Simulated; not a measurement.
Relaxation of [CHO]+ (intended: bonds C1–O2, C1–H3; every atom displaced at random, sigma 0.20 A). Method: frozen-core CCSD(T)/def2-TZVP, restricted.

Input:
```yaml
crystal:
  periodic: [false, false, false]
  atoms:
    - { symbol: C, position_ang: [-0.0003, 0.1968, 0.2694] }
    - { symbol: O, position_ang: [0.943, -0.0441, -0.2131] }
    - { symbol: H, position_ang: [-0.9427, -0.1527, -0.0563] }
basis:
  gaussian: { orbitals: def2-TZVP }
correlation:
  method: ccsd_t
scf:
  omitted_lower_state_checks: [cluster_reference, increment]
total_charge: 1
magnetization:
  spin_polarized: false
relax:
  f_tol: 0.004
  max_steps: 150
  escape_saddle: false
```

Output:

```
[...]
cycle   2  -9.94139988 eV  change   -4.1e-1 eV  update   4.0e-2  0.04 s
cycle   3  -10.05250524 eV  change   -1.1e-1 eV  update   1.7e-2  0.04 s
cycle   4  -10.03932975 eV  change    1.3e-2 eV  update   4.2e-3  0.04 s
cycle   5  -10.04300646 eV  change   -3.7e-3 eV  update   1.4e-3  0.04 s
cycle   6  -10.04352153 eV  change   -5.2e-4 eV  update   2.8e-4  0.04 s
cycle   7  -10.04351752 eV  change    4.0e-6 eV  update   8.8e-5  0.04 s
cycle   8  -10.04357120 eV  change   -5.4e-5 eV  update   3.7e-5  0.04 s
cycle   9  -10.04357151 eV  change   -3.1e-7 eV  update   1.1e-5  0.04 s
cycle  10  -10.04355980 eV  change    1.2e-5 eV  update   3.9e-6  0.03 s
perturbative tasks: 0 of 120
perturbative tasks: 32 of 120
perturbative tasks: 64 of 120
perturbative tasks: 96 of 120
perturbative correction -0.50246045 eV, -0.0184650810 hartree
the calculation of the forces begins
relax step   4: F+E_penalty+E_count = -3085.43946691 eV  Δ(F+E_penalty+E_count) = -2.567e-1 eV  max|allowed force component| = 3.818e0 eV/Å  Δτ_max = 0.0859 Å  (43 SCF iters, accepted)
these checks for a lower state are left out or cut short: starts, cluster_reference, orbital_swaps, neighbouring_geometries, increment
integrals: 0.03 GiB planned
488 factors; integrals over basis functions are off by at most 6.4e-4 eV
mean field: 0.08 GiB planned
mean field -3075.24202749 eV, -113.0130600362 hartree, gradient 9.2e-7 eV, S^2 0.000000; 0 other end points of the search recorded, 0 dependent functions left out
2 core orbitals not correlated
reference -3075.24202749 eV, -113.0130600362 hartree; 5, 5 occupied and 61, 61 virtual orbitals, 488 factors
densities: 0.17 GiB planned
second order -9.86945807 eV of doubles, -0.00000000 eV of singles
coupled cluster: 0.14 GiB planned
cycle   1  -9.43011951 eV  change    4.4e-1 eV  update   9.9e-2  0.05 s
cycle   2  -9.79636576 eV  change   -3.7e-1 eV  update   3.3e-2  0.03 s
cycle   3  -9.89373694 eV  change   -9.7e-2 eV  update   1.5e-2  0.04 s
cycle   4  -9.88176126 eV  change    1.2e-2 eV  update   3.4e-3  0.03 s
cycle   5  -9.88466072 eV  change   -2.9e-3 eV  update   1.2e-3  0.03 s
cycle   6  -9.88511742 eV  change   -4.6e-4 eV  update   2.1e-4  0.04 s
cycle   7  -9.88512976 eV  change   -1.2e-5 eV  update   6.1e-5  0.04 s
cycle   8  -9.88516893 eV  change   -3.9e-5 eV  update   2.3e-5  0.04 s
cycle   9  -9.88517244 eV  change   -3.5e-6 eV  update   5.5e-6  0.04 s
perturbative tasks: 0 of 120
perturbative tasks: 32 of 120
perturbative tasks: 64 of 120
perturbative tasks: 96 of 120
perturbative correction -0.46509758 eV, -0.0170920207 hartree
the calculation of the forces begins
relax step   5: F+E_penalty+E_count = -3085.59229751 eV  Δ(F+E_penalty+E_count) = -1.528e-1 eV  max|allowed force component| = 4.474e-1 eV/Å  Δτ_max = 0.0768 Å  (40 SCF iters, accepted)
these checks for a lower state are left out or cut short: starts, cluster_reference, orbital_swaps, neighbouring_geometries, increment
integrals: 0.03 GiB planned
488 factors; integrals over basis functions are off by at most 6.4e-4 eV
mean field: 0.08 GiB planned
mean field -3075.26532063 eV, -113.0139160434 hartree, gradient 4.5e-6 eV, S^2 0.000000; 0 other end points of the search recorded, 0 dependent functions left out
2 core orbitals not correlated
reference -3075.26532063 eV, -113.0139160434 hartree; 5, 5 occupied and 61, 61 virtual orbitals, 488 factors
densities: 0.17 GiB planned
second order -9.84688283 eV of doubles, -0.00000000 eV of singles
coupled cluster: 0.14 GiB planned
cycle   1  -9.41955212 eV  change    4.3e-1 eV  update   9.8e-2  0.04 s
cycle   2  -9.78118003 eV  change   -3.6e-1 eV  update   3.3e-2  0.03 s
cycle   3  -9.87716606 eV  change   -9.6e-2 eV  update   1.5e-2  0.03 s
cycle   4  -9.86532445 eV  change    1.2e-2 eV  update   3.3e-3  0.04 s
cycle   5  -9.86815490 eV  change   -2.8e-3 eV  update   1.2e-3  0.03 s
cycle   6  -9.86860476 eV  change   -4.5e-4 eV  update   2.0e-4  0.04 s
cycle   7  -9.86861805 eV  change   -1.3e-5 eV  update   5.9e-5  0.04 s
cycle   8  -9.86865503 eV  change   -3.7e-5 eV  update   2.2e-5  0.04 s
cycle   9  -9.86865856 eV  change   -3.5e-6 eV  update   5.2e-6  0.04 s
perturbative tasks: 0 of 120
perturbative tasks: 32 of 120
perturbative tasks: 64 of 120
perturbative tasks: 96 of 120
perturbative correction -0.46128017 eV, -0.0169517335 hartree
the calculation of the forces begins
relax step   6: F+E_penalty+E_count = -3085.59525936 eV  Δ(F+E_penalty+E_count) = -2.962e-3 eV  max|allowed force component| = 9.491e-3 eV/Å  Δτ_max = 0.0147 Å  (34 SCF iters, accepted)
these checks for a lower state are left out or cut short: starts, cluster_reference, orbital_swaps, neighbouring_geometries, increment
integrals: 0.03 GiB planned
488 factors; integrals over basis functions are off by at most 6.4e-4 eV
mean field: 0.08 GiB planned
mean field evaluation 64: about -3075.2656 eV, gradient 1.7e-6 eV
mean field -3075.26564055 eV, -113.0139278003 hartree, gradient 1.5e-6 eV, S^2 0.000000; 0 other end points of the search recorded, 0 dependent functions left out
2 core orbitals not correlated
reference -3075.26564055 eV, -113.0139278003 hartree; 5, 5 occupied and 61, 61 virtual orbitals, 488 factors
densities: 0.17 GiB planned
second order -9.84650636 eV of doubles, -0.00000000 eV of singles
coupled cluster: 0.14 GiB planned
cycle   1  -9.41939367 eV  change    4.3e-1 eV  update   9.8e-2  0.05 s
cycle   2  -9.78094288 eV  change   -3.6e-1 eV  update   3.3e-2  0.04 s
cycle   3  -9.87690759 eV  change   -9.6e-2 eV  update   1.5e-2  0.03 s
cycle   4  -9.86506864 eV  change    1.2e-2 eV  update   3.3e-3  0.03 s
cycle   5  -9.86789786 eV  change   -2.8e-3 eV  update   1.2e-3  0.03 s
cycle   6  -9.86834782 eV  change   -4.5e-4 eV  update   2.0e-4  0.03 s
cycle   7  -9.86836081 eV  change   -1.3e-5 eV  update   5.9e-5  0.03 s
cycle   8  -9.86839860 eV  change   -3.8e-5 eV  update   2.2e-5  0.03 s
cycle   9  -9.86840219 eV  change   -3.6e-6 eV  update   5.2e-6  0.03 s
perturbative tasks: 0 of 120
perturbative tasks: 32 of 120
perturbative tasks: 64 of 120
perturbative tasks: 96 of 120
perturbative correction -0.46121799 eV, -0.0169494484 hartree
the calculation of the forces begins
relax step   7: F+E_penalty+E_count = -3085.59526073 eV  Δ(F+E_penalty+E_count) = -1.372e-6 eV  max|allowed force component| = 7.346e-4 eV/Å  Δτ_max = 0.0001 Å  (24 SCF iters, accepted)
these checks for a lower state are left out or cut short: cluster_reference, increment
integrals: 0.03 GiB planned
488 factors; integrals over basis functions are off by at most 6.4e-4 eV
mean field: 0.08 GiB planned
mean field -3075.26564055 eV, -113.0139278003 hartree, gradient 1.5e-6 eV, S^2 0.000000; 1 other end points of the search recorded, 0 dependent functions left out
2 core orbitals not correlated
reference -3075.26564055 eV, -113.0139278003 hartree; 5, 5 occupied and 61, 61 virtual orbitals, 488 factors
densities: 0.17 GiB planned
second order -9.84650636 eV of doubles, -0.00000000 eV of singles
coupled cluster: 0.14 GiB planned
cycle   1  -9.41939367 eV  change    4.3e-1 eV  update   9.8e-2  0.04 s
cycle   2  -9.78094288 eV  change   -3.6e-1 eV  update   3.3e-2  0.03 s
cycle   3  -9.87690759 eV  change   -9.6e-2 eV  update   1.5e-2  0.04 s
cycle   4  -9.86506864 eV  change    1.2e-2 eV  update   3.3e-3  0.04 s
cycle   5  -9.86789786 eV  change   -2.8e-3 eV  update   1.2e-3  0.04 s
cycle   6  -9.86834783 eV  change   -4.5e-4 eV  update   2.0e-4  0.04 s
cycle   7  -9.86836081 eV  change   -1.3e-5 eV  update   5.9e-5  0.04 s
cycle   8  -9.86839862 eV  change   -3.8e-5 eV  update   2.2e-5  0.04 s
cycle   9  -9.86840217 eV  change   -3.6e-6 eV  update   5.2e-6  0.04 s
perturbative tasks: 0 of 120
perturbative tasks: 32 of 120
perturbative tasks: 64 of 120
perturbative tasks: 96 of 120
perturbative correction -0.46121797 eV, -0.0169494479 hartree
the calculation of the forces begins
Total energy: -3085.59526070 eV, -113.3935343391 hartree
Atom 0 at    -0.004787    -0.000274     0.000400 Å, force    -0.000734    -0.000042     0.000053 eV/Å
Atom 1 at     1.101074     0.063133    -0.091939 Å, force     0.000325     0.000019    -0.000023 eV/Å
Atom 2 at    -1.096287    -0.062859     0.091539 Å, force     0.000410     0.000023    -0.000031 eV/Å
Dipole moment:    -0.754593    -0.043267     0.063008 e Å
Checks for a lower state left out: cluster_reference, increment
```

Vibrations at the relaxed geometry, end of the output:

```
cycle   5  -9.86855233 eV  change   -2.8e-3 eV  update   1.2e-3  0.04 s
cycle   6  -9.86900253 eV  change   -4.5e-4 eV  update   2.1e-4  0.04 s
cycle   7  -9.86901570 eV  change   -1.3e-5 eV  update   5.9e-5  0.04 s
cycle   8  -9.86905344 eV  change   -3.8e-5 eV  update   2.2e-5  0.04 s
cycle   9  -9.86905700 eV  change   -3.6e-6 eV  update   5.2e-6  0.04 s
perturbative tasks: 0 of 120
perturbative tasks: 32 of 120
perturbative tasks: 64 of 120
perturbative tasks: 96 of 120
perturbative correction -0.46132198 eV, -0.0169532702 hartree
the calculation of the forces begins
Total energy: -3085.59525949 eV, -113.3935342945 hartree
Atom 0 at    -0.004787    -0.000274     0.000400 Å, force    -0.000724    -0.000041     0.000060 eV/Å
Atom 1 at     1.101074     0.063133    -0.091939 Å, force     0.000314     0.000018    -0.000026 eV/Å
Atom 2 at    -1.096287    -0.062859     0.091539 Å, force     0.000409     0.000023    -0.000034 eV/Å
Dipole moment:    -0.754593    -0.043267     0.063008 e Å
Vibrations: 846.28 846.29 2199.10 3212.52 cm⁻¹, zero-point energy 0.440404 eV
Checks for a lower state left out: cluster_reference, increment
```

Outcome: the intended bonds are there; minimum. Bonds are judged by distance (1.2 times the sum of covalent radii, 1.32 for bridging hydrogen, 1.5 where pieces are held stiffly; atoms across a flat four-ring of two O, N, S or halogen bridges, and doubly bridged s-block atoms, are not joined).
